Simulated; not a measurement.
A calculation on 2H MoTe₂ returned elastic constant C11 133 GPa, elastic constant C44 30.2 GPa, Voigt–Reuss–Hill shear modulus 39.1 GPa.

Question: Which level of theory produced these numbers?
A) PBE-D3(BJ)+SOC
B) r²SCAN+rVV10
C) r²SCAN
D) PBEsol

Answer: A, PBE-D3(BJ)+SOC

The others give: r²SCAN+rVV10 129 GPa, 18.3 GPa, 29.7 GPa; PBEsol 132 GPa, 21.2 GPa, 31.6 GPa; r²SCAN 118 GPa, 9.47 GPa, 21.0 GPa.

Unless a cell is named, each level is at its own relaxed cell (PBE-D3(BJ)+SOC 24.18, PBEsol 24.68, r²SCAN 27.00, r²SCAN+rVV10 25.67 Å³/atom).

Caveats: the cell comes from a level without a dispersion term, which matters for the spacing of layers, chains or molecules (PBEsol, r²SCAN). The program's density-functional and Hartree–Fock values are scalar-relativistic unless marked +SOC, with PAW data made under PBE.
